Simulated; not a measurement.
A run for the program: R-PBE0/def2-TZVPP on CHN (SMILES C#N).

Input:
```yaml
crystal:
  periodic: [false, false, false]
  atoms:
    - {symbol: C, position_ang: [0.00000000, -0.00000000, -0.49621786]}
    - {symbol: N, position_ang: [-0.00000000, 0.00000000, 0.64939494]}
    - {symbol: H, position_ang: [-0.00000000, 0.00000000, -1.56441649]}
basis:
  gaussian:
    orbitals: def2-TZVPP
hamiltonian:
  xc: {name: PBE0}
accuracy: high
phonons: {}
scf: {lower_state_search: off}
```

The head of its log:

```
WARN dft: RAYON_NUM_THREADS=2 ignored (pool sized by the plan → 2); use --threads N
Functional definition: PBE0
these checks for a lower state are left out or cut short: stability, starts, cluster_reference, orbital_swaps, neighbouring_geometries, increment
integrals: 0.06 GiB planned
1159 factors; integrals over basis functions are off by at most 2.1e-9 eV
mean field: 0.20 GiB planned
mean field evaluation 1: about -2536.8059 eV, gradient 4.0e1 eV
mean field evaluation 2: about -2531.3597 eV, gradient 6.2e1 eV
```

Task: Give the final energy of this run.

Result: -93.3457 hartree.
